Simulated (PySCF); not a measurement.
A species of formula C4H8O has this rotational fingerprint, computed with PySCF 2.14.0, PBE0-D3(BJ)/def2-TZVP geometry optimisation, gas phase:

* Rotational constants: A = 13127, B = 3562, C = 3178 MHz
* Dipole components: |μa| = 0.03 D, |μb| = 1.00 D, |μc| = 0.60 D
* Inertial defect: -21.34 u·Å²
* κ: -0.92

Question: Which structure is it? (One computed conformer of each.)
A. `[CH2:1]=[C:2]([CH3:3])[CH2:4][OH:5]` with C1–C2–C4–O5 121°, C2–C4–O5–H -61°
B. `[CH3:1][O:2][CH:3]1[CH2:4][CH2:5]1` with C1–O2–C3–C4 152°
C. `[CH3:1][CH:2]([CH3:3])[CH:4]=[O:5]` with C1–C2–C4–O5 119°
D. `[CH3:1][CH2:2][C:3]([CH3:4])=[O:5]` with C1–C2–C3–C4 175° (2-butanone)

Answer: B. It is COC1CC1, a near-prolate asymmetric top, point group C1. The candidates at the same level (rigid rotor, commonest isotopes):

| SMILES | A (MHz) | B (MHz) | C (MHz) | μa (D) | μb (D) | μc (D) | Δ (u·Å²) | point group | rotor |
| --- | --- | --- | --- | --- | --- | --- | --- | --- | --- |
| COC1CC1 | 13127 | 3562 | 3178 | 0.03 | 1.00 | 0.60 | -21.34 | C1 | near-prolate asymmetric top |
| CCC(C)=O | 9622 | 3635 | 2775 | 0.11 | 2.86 | 0.02 | -9.42 | – | asymmetric top |
| C=C(C)CO | 7593 | 3970 | 2959 | 0.98 | 0.55 | 0.47 | -23.06 | C1 | asymmetric top |
| CC(C)C=O | 7779 | 3764 | 2845 | 2.84 | 0.00 | 0.63 | -21.57 | Cs | asymmetric top |

`CC(C)C=O` has A 41 % too low; `CCC(C)=O` has A 27 % too low; `C=C(C)CO` has A 42 % too low. No structure here is proved a minimum.

Timing: 4 timed runs behind this (PBE0-D3(BJ)/def2-TZVP geometry optimisation; inputs of 13 atoms) needed 54 s to 2.2 min of wall time each, on 1 to 2 threads of Arm Neoverse V2 or Intel Xeon Platinum 8259CL. The hosts were shared with other jobs, which can slow a run.
